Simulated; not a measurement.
Consider the formal exchange of groups at a C–O bond: `OC1=CS1` + CH₄ → `CC1=CS1` + H₂O.

Program: an electronic-structure code. Geometries: PBE0-D4/def2-TZVP. ΔE: electronic, gas phase. CCSD(T)/CBS is the MP2 limit (def2-TZVPP, def2-QZVPP) plus CCSD(T) − MP2 in def2-TZVPP, frozen cores. This one scheme is used for every species. DFT in def2-TZVPP. B3LYP here is the variant with VWN-RPA as its local correlation; programs differ in this. Each species was taken in one conformer, which may not be the lowest.

```
       level  ΔE (kcal/mol)
  r2SCANh-D4          -10.5
CAM-B3LYP-D4          -10.6
       B3LYP          -10.0
     LC-ωPBE          -10.9
```

(1) What does CCSD(T)/CBS give? (Best estimate.)

Largest T1 diagnostic among the species: 0.013.

Results:

(1) Computed: -14.5 kcal/mol. The listed levels differ from it by 4.0, 3.9, 4.5, 3.6 kcal/mol.

From BLYP to BHLYP (50 % exact exchange), in def2-TZVPP and without D4, ΔE moves by −2.4 kcal/mol. The D4 term adds −0.7 kcal/mol with B3LYP and −0.4 kcal/mol with PBE0; it sums over pairs of atoms, weighted by their polarisabilities, and B3LYP, whose exchange is more repulsive, gets the larger term.

CCSD(T)/CBS has its own doubt, a few kJ/mol and more with outer-core shells, so smaller differences from it don't rank the levels.

Wall-clock times of runs on species here (3 to 8 atoms): PBE0-D4/def2-TZVPP single point (4 runs), 0.2 to 2.2 s each; PBE0-D4/def2-TZVP vibrational analysis (4 runs), 0.8 to 80 s each. They ran on 2 threads of Arm Neoverse V1 or Arm Neoverse V2 (where recorded). Some hosts were shared, so the times are rough. The program was a development build.
